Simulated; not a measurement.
The input, for the program:

```yaml
crystal:
  periodic: [false, false, false]
  atoms:
    - {symbol: Al, position_ang: [0.000000, 0.000000, -2.820900]}
    - {symbol: Ga, position_ang: [0.000000, 0.000000, -0.524600]}
    - {symbol: O, position_ang: [0.000000, 0.000000, 1.198800]}
    - {symbol: H, position_ang: [0.000000, 0.000000, 2.146700]}
basis:
  gaussian: {orbitals: cc-pVDZ}
total_charge: 1
magnetization: {spin_polarized: false, initial_magnetization: 4}
correlation: {method: bccd_t, electrons: outside_noble_gas, diis_vectors: 12}
```

```sh
$ dft run in.yaml --threads 1 --pin off --events-out ev --progress --plain --max-ram 2393MiB
```

Output:

```
677 factors; integrals over basis functions are off by at most 1.4e-3 eV
mean field evaluation 1: about -60945.2231 eV, gradient 6.6e1 eV
mean field evaluation 2: about -60945.2333 eV, gradient 6.6e1 eV
mean field evaluation 4: about -60954.4148 eV, gradient 3.1e1 eV
mean field evaluation 8: about -60957.7686 eV, gradient 2.7e-1 eV
mean field evaluation 16: about -60954.3977 eV, gradient 3.1e1 eV
mean field evaluation 32: about -60956.2409 eV, gradient 2.5e-1 eV
mean field evaluation 64: about -60958.1968 eV, gradient 2.2e-1 eV
mean field evaluation 96: about -60956.1162 eV, gradient 4.6e-1 eV
mean field evaluation 128: about -60955.8814 eV, gradient 3.2e0 eV
mean field evaluation 160: about -60957.7573 eV, gradient 1.4e0 eV
...
mean field evaluation 1248: about -60958.1999 eV, gradient 2.1e-6 eV
20 core orbitals not correlated, not the lowest: weight in the atoms' cores, before any rotation towards them, 0.886 or more for the frozen orbitals, at most 0.090 for the correlated occupied ones
reference -60958.19991049 eV, -2240.1725277585 hartree; 8, 4 occupied and 36, 40 virtual orbitals, 677 factors
second order -5.71019001 eV of doubles, -0.11522665 eV of singles
cycle   1  -6.62971409 eV  change    3.2e-3 eV  update   7.6e-3
cycle   2  -6.62689495 eV  change    2.8e-3 eV  update   3.2e-3
cycle   3  -6.62518854 eV  change    1.7e-3 eV  update   1.9e-3
cycle   4  -6.62504947 eV  change    1.4e-4 eV  update   1.0e-3
cycle   5  -6.62541450 eV  change   -3.7e-4 eV  update   4.4e-4
cycle   6  -6.62540008 eV  change    1.4e-5 eV  update   2.0e-4
cycle   7  -6.62540796 eV  change   -7.9e-6 eV  update   8.2e-5
cycle   8  -6.62541319 eV  change   -5.2e-6 eV  update   2.8e-5
cycle   9  -6.62541440 eV  change   -1.2e-6 eV  update   1.1e-5
perturbative correction -0.18116673 eV, -0.0066577545 hartree
Total energy: -60965.00649162 eV, -2240.4226650014 hartree
```

Ran on 1 thread of Intel Xeon, shared host: 88 s wall, 0.2 GiB peak host memory.
